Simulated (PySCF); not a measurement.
One ligand Y is varied and pulled off as a radical: Cd(NH2)1–Y. Gas-phase values, no solvent. One relaxed conformer stands for each flexible species; it need not be the lowest. Multiplicities are imposed; where one is given, others were not computed. In the def2 sets, heavy atoms carry core potentials. Quantity: electronic energy of homolysis of the metal–ligand bond (relaxed doublet parts, no counterpoise, zero-point or spin–orbit term). Level 1: PBE-D3(BJ)/def2-TZVP // PBE-D3(BJ)/def2-SVP (PySCF). Level 2: B3LYP-D3(BJ)/def2-TZVP // PBE-D3(BJ)/def2-SVP (PySCF). B3LYP has the VWN-RPA correlation part, as in Gaussian.

| case | level 1 (kcal/mol) | level 2 (kcal/mol) |
|---|---|---|
| N(CH3)2: [Cd(NH2)(N(CH3)2)] | 50.5 | 47.3 |
| CH3: [Cd(NH2)(CH3)] | 64.0 | withheld |
| OCH3: [Cd(NH2)(OCH3)] | 65.4 | 62.3 |
| NH2: [Cd(NH2)2] | 69.6 | 64.7 |
| SH: [Cd(NH2)(SH)] | 74.8 | 70.5 |
| OH: [Cd(NH2)(OH)] | 84.1 | 77.9 |
| Cl: [Cd(NH2)(Cl)] | 93.0 | 88.9 |
| F: [Cd(NH2)(F)] | 109.6 | 102.9 |

Problem. Fit level 2 = a + b·x to the 7 complete rows by least squares, with x = level 1 in kcal/mol. Give a, b and the rms residual, and predict the withheld value.

Solution. Means of the 7 rows: x̄ = 78.143, ȳ = 73.5 kcal/mol. Σ(x − x̄)² = 2256.4 and Σ(x − x̄)(y − ȳ) = 2132, so b = 0.945 and a = ȳ − b·x̄ = -0.35 kcal/mol. The rms residual is 0.82 kcal/mol. At x = 64 the line gives 60.1 kcal/mol. The run for CH3: [Cd(NH2)(CH3)] gave 59.8 kcal/mol, so the line is off by 0.3 kcal/mol, within twice the rms residual.

Codes: PySCF.
